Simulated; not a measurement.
Program: an electronic-structure code.

Input file:

```yaml
crystal:
  periodic: [false, false, false]
  atoms:
    - { symbol: Si, position_ang: [0.000358, -1.3e-05, 0.007978] }
    - { symbol: C, position_ang: [5.9e-05, 6.0e-06, 1.885333] }
    - { symbol: H, position_ang: [-1.033409, -0.108081, 2.277486] }
    - { symbol: H, position_ang: [0.610323, -0.840913, 2.277693] }
    - { symbol: H, position_ang: [0.423113, 0.949014, 2.277668] }
    - { symbol: H, position_ang: [1.405329, 0.15006, -0.530953] }
    - { symbol: H, position_ang: [-0.832123, 1.141584, -0.531127] }
    - { symbol: H, position_ang: [-0.57225, -1.291657, -0.531177] }
basis:
  gaussian: { orbitals: cc-pVDZ }
hamiltonian:
  xc: lda
md:
  timestep: 0.25
  n_steps: 25
  ensemble: nve
  temperature: 500.0
  initial_velocities: maxwell_boltzmann
  seed: 759727
  masses: [{ species: Si, mass: 0.0 }]
```

Run as:

```bash
$ dft run input.yaml --threads 1 --pin off --max-ram 2048MiB --backend cpu --events-out ev --progress --plain --runs-dir out
```

Does this input run?

The input was rejected before any iteration.

```
Error: invalid value for `md.masses[].mass`: must be finite and > 0; got 0 u
```

Timing: the LDA/cc-pVDZ dynamics run behind this (8 atoms in its input) lasted 0.02 s of wall time on one thread of Arm Neoverse V2. The host was shared, so the time is rough. The program was a development build.
